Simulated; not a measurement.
Input file:

```yaml
crystal:
  periodic: [false, false, false]
  atoms:
    - {symbol: Si, position_ang: [-0.002275, 0.002279, 0.002261]}
    - {symbol: H, position_ang: [0.853575, 0.861024, 0.859091]}
    - {symbol: H, position_ang: [-0.861828, -0.852142, 0.859707]}
    - {symbol: H, position_ang: [-0.857003, 0.857813, -0.858890]}
    - {symbol: H, position_ang: [0.928655, -0.930200, -0.922915]}
basis:
  gaussian: {orbitals: 6-31G, point_charges: [{charge: -1.00, position_ang: [5.423, 0.470, -0.469]}]}
magnetization: {spin_polarized: false}
correlation: {method: ccsd_t, electrons: all}
accuracy: high
scf: {omitted_lower_state_checks: [cluster_reference]}
```

```sh
$ dft run in.yaml --threads 1 --pin off --events-out ev --progress --plain --max-ram 2393MiB
```

(1) Roughly how long does this take on 1 thread of Intel Xeon 6975P-C, shared host, and how much host memory?

```
these checks for a lower state are left out or cut short: cluster_reference
482 factors; integrals over basis functions are off by at most 3.5e-9 eV
mean field evaluation 1: about -7922.8504 eV, gradient 7.1e0 eV
mean field evaluation 2: about -7922.8533 eV, gradient 7.2e0 eV
mean field evaluation 4: about -7923.1495 eV, gradient 1.8e-1 eV
mean field evaluation 8: about -7923.1498 eV, gradient 2.9e-4 eV
mean field -7923.14975834 eV, -291.1703831151 hartree, gradient 8.5e-9 eV, S^2 0.000000; 0 other end points of the search recorded, 0 dependent functions left out
reference -7923.14975834 eV, -291.1703831151 hartree; 9, 9 occupied and 12, 12 virtual orbitals, 482 factors
second order -1.80316808 eV of doubles, -0.00000000 eV of singles
cycle   1  -2.23640827 eV  change   -4.3e-1 eV  update   5.4e-2
cycle   2  -2.45208071 eV  change   -2.2e-1 eV  update   2.2e-2
cycle   3  -2.45608476 eV  change   -4.0e-3 eV  update   3.7e-3
cycle   4  -2.45703109 eV  change   -9.5e-4 eV  update   8.9e-4
cycle   5  -2.45702363 eV  change    7.5e-6 eV  update   2.6e-4
cycle   6  -2.45700697 eV  change    1.7e-5 eV  update   5.1e-5
cycle   7  -2.45704647 eV  change   -3.9e-5 eV  update   1.2e-5
cycle   8  -2.45704514 eV  change    1.3e-6 eV  update   2.7e-6
cycle   9  -2.45704425 eV  change    8.9e-7 eV  update   6.2e-7
cycle  10  -2.45704458 eV  change   -3.3e-7 eV  update   1.2e-7
cycle  11  -2.45704464 eV  change   -6.0e-8 eV  update   3.8e-8
cycle  12  -2.45704465 eV  change   -4.6e-9 eV  update   1.6e-8
cycle  13  -2.45704445 eV  change    2.0e-7 eV  update   8.1e-8
cycle  14  -2.45704438 eV  change    7.3e-8 eV  update   2.7e-8
cycle  15  -2.45704437 eV  change    5.8e-9 eV  update   6.0e-9
cycle  16  -2.45704437 eV  change  -7.1e-10 eV  update   1.6e-9
perturbative correction -0.02775240 eV, -0.0010198820 hartree
Total energy: -7925.63455511 eV, -291.2616977123 hartree
Checks for a lower state left out: cluster_reference
```

Results:

(1) 0.21 s wall and 0.16 GiB.
